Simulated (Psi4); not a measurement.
# SiH3OF (SMILES O[SiH2]F) at MP3/aug-cc-pVDZ

What is the energy change on altering one bond length of SiH3OF at MP3/aug-cc-pVDZ? 

The results are computed with Psi4 1.11.

4 further runs of the same task are left out: 2 that didn't finish, 2 set aside as unsound or not needed.

### 1 The molecule

SiH3OF: 6 atoms, total charge 0, spin state singlet. As SMILES, `O[SiH2]F`. The coordinates come from a PBE0-D4/def2-TZVP relaxation. This is one conformer, not always the lowest.

Bond lengths: O1–Si2 1.630 Å, Si2–F3 1.596 Å, O1–H4 0.958 Å, Si2–H5 1.474 Å, Si2–H6 1.482 Å. Angles: O1–Si2–F3 111.0°, O1–Si2–H5 106.4°, O1–Si2–H6 111.7°, F3–Si2–H5 108.2°, F3–Si2–H6 106.0°, Si2–O1–H4 119.1°, H5–Si2–H6 113.7°.

### 2 A single-point energy at MP3/aug-cc-pVDZ

The input, job.json:

```json
{
  "schema_name": "qcschema_input",
  "schema_version": 1,
  "molecule": {
    "schema_name": "qcschema_molecule",
    "schema_version": 2,
    "symbols": ["O", "Si", "F", "H", "H", "H"],
    "geometry": [-1.61288125, -0.39533071, -1.74629591, 0.71488339, -0.01757445, 0.23413707, 0.34166248, -1.74383927, 2.6792537, -3.23936852, 0.28383686, -1.33339075, 3.015247, -0.86643943, -1.0881043, 0.86001436, 2.61840452, 1.16709485],
    "molecular_charge": 0,
    "molecular_multiplicity": 1,
    "fix_symmetry": "c1",
    "fix_com": true,
    "fix_orientation": true
  },
  "driver": "energy",
  "model": {
    "method": "mp3",
    "basis": "aug-cc-pVDZ"
  },
  "keywords": {
    "puream": true,
    "e_convergence": 1e-09,
    "d_convergence": 1e-08,
    "scf_type": "pk",
    "num_frozen_docc": 7
  }
}
```

The run is started by

```
$ psi4 --qcschema job.json -n 1 --memory 1600MB
```

stdout, cut to the lines that bear on the results:

```text
[...]
                   'protocols': {'error_correction': {'default_policy': True, 'policies': None},
                                 'native_files': 'none',
[...]
  Running in c1 symmetry.
[...]
  Nuclear repulsion =  119.528429853834027
[...]
  Multiplicity = 1
[...]
  Nalpha       = 17
  Nbeta        = 17
[...]
    Number of basis functions: 100
[...]
   @RHF iter   1:  -464.99823521509438   -7.58750e-01   5.22419e-03 DIIS/ADIIS
[...]
   @RHF iter  11:  -465.10781180613941   -3.46745e-12   3.44668e-09 DIIS
[...]
    Orbital Energies [Eh]
    ---------------------
    Doubly Occupied:
       1A    -68.860786     2A    -26.298197     3A    -20.586441
       4A     -6.198675     5A     -4.306926     6A     -4.305678
       7A     -4.304635     8A     -1.594062     9A     -1.368049
      10A     -0.796467    11A     -0.719784    12A     -0.671158
      13A     -0.670393    14A     -0.612369    15A     -0.559752
      16A     -0.534423    17A     -0.478503
[...]
  @RHF Final Energy:  -465.10781180613941
   => Energetics <=
    Nuclear Repulsion Energy =            119.5284298538340266
    One-Electron Energy =                -883.5398912537617662
    Two-Electron Energy =                 298.9036495937883160
    Total Energy =                       -465.1078118061394093
[...]
 Multipole Moments:
 ------------------------------------------------------------------------------------
     Multipole            Electronic (a.u.)      Nuclear  (a.u.)        Total (a.u.)
 ------------------------------------------------------------------------------------
 L = 1.  Multiply by 2.5417464519 to convert [e a0] to [Debye]
 Dipole X            :         -1.0808929            0.8161726           -0.2647203
 Dipole Y            :         17.6756652          -17.0674395            0.6082257
 Dipole Z            :        -12.3015497           12.1664348           -0.1351149
 Magnitude           :                                                    0.6769575
[...]
	DF-MP2 Total Energy (a.u.)         :  -465.62004447942928
[...]
	DF-MP3 Total Energy (a.u.)         :  -465.63223791405511
[...]
```

The result, in JSON:

```text
{
 "driver": "energy",
 "model": {
  "method": "mp3",
  "basis": "aug-cc-pVDZ"
 },
 "success": true,
 "return_result": -465.6322379140551,
 "properties": {
  "calcinfo_nbasis": 100,
  "calcinfo_nmo": 100,
  "calcinfo_nalpha": 17,
  "calcinfo_nbeta": 17,
  "calcinfo_natom": 6,
  "nuclear_repulsion_energy": 119.52842985383403,
  "return_energy": -465.6322379140551,
  "scf_one_electron_energy": -883.5398912537618,
  "scf_two_electron_energy": 298.9036495937883,
  "scf_dipole_moment": [-0.26472025068413785, 0.6082257339330326, -0.1351149132408267],
  "scf_total_energy": -465.1078118061394,
  "scf_iterations": 11,
  "mp2_singles_energy": 0.0,
  "mp2_doubles_energy": -0.5122326732898728,
  "mp2_correlation_energy": -0.5122326732898728,
  "mp2_total_energy": -465.6200444794293
 }
}
```

It took 7.8 s on 1 thread of Intel Xeon Platinum 8375C at 2.90GHz (Ice Lake), shared host; peak memory 0.46 GiB.

### 3 The distorted shape, same level

The input, run.py:

```python
import psi4

psi4.set_memory('1600 MB')
psi4.set_num_threads(1)
psi4.set_output_file('run.log', False)

m = psi4.geometry("""
0 1
O     -1.96198925    -0.45198469    -2.04331173
Si     0.71488339    -0.01757445     0.23413707
F      0.34166248    -1.74383927     2.67925370
H     -3.58847653     0.22718287    -1.63040657
H      3.01524700    -0.86643943    -1.08810430
H      0.86001436     2.61840452     1.16709485
units bohr
symmetry c1
""")

options = {'basis': 'aug-cc-pVDZ', 'puream': True, 'e_convergence': 1e-09, 'd_convergence': 1e-08, 'scf_type': 'pk', 'num_frozen_docc': 7}
psi4.set_options(options)

result, w = psi4.energy('mp3', return_wfn=True)
print('E =', round(result, 9))
```

The run is started by

```
$ python run.py
```

run.log, cut to the lines that bear on the results:

```text
[...]
  Running in c1 symmetry.
[...]
  Nuclear repulsion =  113.074264953522643
[...]
  Multiplicity = 1
[...]
  Nalpha       = 17
  Nbeta        = 17
[...]
    Number of basis functions: 100
[...]
   @RHF iter   1:  -464.96728901267477   -9.93148e-01   5.36478e-03 DIIS/ADIIS
[...]
   @RHF iter  11:  -465.08686053326642   -7.73070e-12   5.20249e-09 DIIS
[...]
    Orbital Energies [Eh]
    ---------------------
    Doubly Occupied:
       1A    -68.890930     2A    -26.312915     3A    -20.572603
       4A     -6.222790     5A     -4.331168     6A     -4.329345
       7A     -4.329071     8A     -1.606913     9A     -1.308927
      10A     -0.789746    11A     -0.690306    12A     -0.681191
      13A     -0.676625    14A     -0.607868    15A     -0.525814
      16A     -0.503924    17A     -0.486788
[...]
  @RHF Final Energy:  -465.08686053326642
   => Energetics <=
    Nuclear Repulsion Energy =            113.0742649535226434
    One-Electron Energy =                -870.5884054138191459
    Two-Electron Energy =                 292.4272799270300993
    Total Energy =                       -465.0868605332664174
[...]
 Multipole Moments:
 ------------------------------------------------------------------------------------
     Multipole            Electronic (a.u.)      Nuclear  (a.u.)        Total (a.u.)
 ------------------------------------------------------------------------------------
 L = 1.  Multiply by 2.5417464519 to convert [e a0] to [Debye]
 Dipole X            :          0.0684253            0.0449165            0.1133418
 Dipole Y            :         -1.7857892            2.4416482            0.6558590
 Dipole Z            :          2.5942691           -2.4623612            0.1319079
 Magnitude           :                                                    0.6785256
[...]
	DF-MP2 Total Energy (a.u.)         :  -465.60712932635187
[...]
	DF-MP3 Total Energy (a.u.)         :  -465.61717044359915
[...]
```

The script printed:

```text
Memory set to   1.490 GiB by Python driver.
  Threads set to 1 by Python driver.
E = -465.617170444
```

It took 9 s on 1 thread of Intel Xeon Platinum 8375C at 2.90GHz (Ice Lake), shared host; peak memory 0.46 GiB.

### 4 Outcome

At MP3/aug-cc-pVDZ, 7 core orbitals frozen:

| quantity | value |
| --- | --- |
| first shape: total energy | -465.63224 Eh |
| first shape: HOMO energy (Hartree–Fock orbitals) | -13.02 eV |
| first shape: LUMO energy (Hartree–Fock orbitals) | 0.93 eV |
| first shape: HOMO–LUMO gap (Hartree–Fock orbitals) | 13.95 eV |
| first shape: correlation energy (7 core orbitals frozen) | -524.4 mEh |
| distorted shape: total energy | -465.61717 Eh |
| distorted shape: HOMO energy (Hartree–Fock orbitals) | -13.25 eV |
| distorted shape: LUMO energy (Hartree–Fock orbitals) | 1.01 eV |
| distorted shape: HOMO–LUMO gap (Hartree–Fock orbitals) | 14.25 eV |
| distorted shape: correlation energy (7 core orbitals frozen) | -530.3 mEh |
| energy change with the O1–Si2 bond stretched from 1.630 to 1.874 Å | 0.410 eV |

**Reading.** With the O1–Si2 bond stretched from 1.630 to 1.874 Å the energy rises by 0.41 eV (39.6 kJ/mol). The first shape isn't relaxed at this level, so the change isn't measured from a minimum.
